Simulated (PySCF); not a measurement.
# SOF2 (thionyl fluoride): CCSD(T)/aug-cc-pVDZ

What is the vertical singlet–triplet gap of SOF2 (thionyl fluoride) at CCSD(T)/aug-cc-pVDZ? Input form: a Python script.

The calculation is run with PySCF 2.14.0.

1 further run of the same task is left out (set aside as unsound or not needed). Runs told in other sessions of the task aren't counted.

## (1) Starting point

The species is SOF2 (4 atoms), meant as a singlet with charge 0. As SMILES, `O=S(F)F`. The coordinates come from a PBE0-D4/def2-TZVP relaxation.

Bond lengths: O1–S2 1.419 Å, S2–F3 1.588 Å, S2–F4 1.588 Å. Angles: O1–S2–F3 106.5°, O1–S2–F4 106.4°, F3–S2–F4 93.0°.

## (2) The energy at CCSD(T)/aug-cc-pVDZ

The input, calc.py:

```python
from pyscf import gto, scf, cc

mol = gto.M(
    atom='''
O      0.932400     0.066600    -1.017800
S     -0.151300    -0.426200    -0.245700
F     -1.124400     0.804200     0.000400
F      0.343300    -0.444600     1.263100
''',
    charge=0,
    basis='aug-cc-pvdz',
    max_memory=1860,
    verbose=3,
)

mf = scf.RHF(mol)
mf.conv_tol = 1e-10
mf.kernel()
if not mf.converged:
    mf = mf.newton().run(mf.mo_coeff, mf.mo_occ)

mycc = cc.CCSD(mf, frozen=8)
mycc.kernel()
e_t = mycc.ccsd_t()
etot = mycc.e_tot + e_t
print('E(%s) = %.9f' % ('CCSD(T)', etot))
```

The run is started by

```sh
$ OMP_NUM_THREADS=1 python calc.py
```

The log of the run:

```text
converged SCF energy = -671.238168675247
E(CCSD) = -672.0056587009414  E_corr = -0.7674900256940924
CCSD(T) correction = -0.0262517270904971
E(CCSD(T)) = -672.031910428
```

Wall time 59 s (1 thread of Arm Neoverse V1, shared host); peak memory 0.56 GiB.

## (3) The triplet

The input, start.xyz:

```xyz
4
F2OS
O      0.932400     0.066600    -1.017800
S     -0.151300    -0.426200    -0.245700
F     -1.124400     0.804200     0.000400
F      0.343300    -0.444600     1.263100
```

The input, job.py:

```python
from pyscf import gto, cc

mol = gto.M(
    atom='start.xyz',
    verbose=3,
    max_memory=1860,
    basis='aug-cc-pvdz',
    spin=2,
)

calc0 = mol.UHF()
calc0.conv_tol = 1e-10
calc0.kernel()
if not calc0.converged:
    calc0 = calc0.newton().run(calc0.mo_coeff, calc0.mo_occ)

mycc = cc.CCSD(calc0, frozen=8)
mycc.kernel()
e_t = mycc.ccsd_t()
etot = mycc.e_tot + e_t
print('E(%s) = %.9f' % ('CCSD(T)', etot))
```

The run is started by

```sh
$ OMP_NUM_THREADS=1 python job.py
```

The log of the run:

```text
WARN: HOMO 0.0119500889397059 >= LUMO -0.353340805234299

converged SCF energy = -671.046984569034  <S^2> = 2.057015  2S+1 = 3.0377722
E(UCCSD) = -671.793932159626  E_corr = -0.7469475905918941
UCCSD(T) correction = -0.024766448795104
E(CCSD(T)) = -671.818698608
```

Run time: 6.2 min. Hardware: 1 thread of Arm Neoverse V1, shared host; peak memory 2.6 GiB.

## (4) Outcome

At CCSD(T)/aug-cc-pVDZ, 8 core orbitals frozen:

| quantity | value |
| --- | --- |
| singlet: total energy | -672.03191 Eh |
| singlet: dipole moment (Hartree–Fock density) | 2.11 D |
| singlet: HOMO energy (Hartree–Fock orbitals) | -13.56 eV |
| singlet: LUMO energy (Hartree–Fock orbitals) | 1.82 eV |
| singlet: HOMO–LUMO gap (Hartree–Fock orbitals) | 15.37 eV |
| singlet: correlation energy (8 core orbitals frozen) | -793.7 mEh |
| singlet: (T) correction | -26.25 mEh |
| singlet: T1 diagnostic | 0.019 |
| triplet: total energy | -671.81870 Eh |
| triplet: dipole moment (Hartree–Fock density) | 0.66 D |
| triplet: HOMO energy (Hartree–Fock orbitals) (highest over α and β) | -7.50 eV |
| triplet: LUMO energy (Hartree–Fock orbitals) (lowest over α and β) | -1.82 eV |
| triplet: correlation energy (8 core orbitals frozen) | -771.7 mEh |
| triplet: (T) correction | -24.77 mEh |
| triplet: ⟨S²⟩ of the reference determinant | 2.057 |
| triplet: T1 diagnostic | 0.038 |
| vertical energy of the triplet above the singlet | 5.802 eV |

What this shows: At this shape the triplet lies 5.80 eV (134 kcal/mol) above the singlet. The triples (singlet) make up 3.3 % of the correlation energy. Mulliken charges (triplet) of the mean-field density run from -0.56 on F3 to +1.62 on S2; in a basis this large or diffuse they mean little. The triples (triplet) make up 3.2 % of the correlation energy.
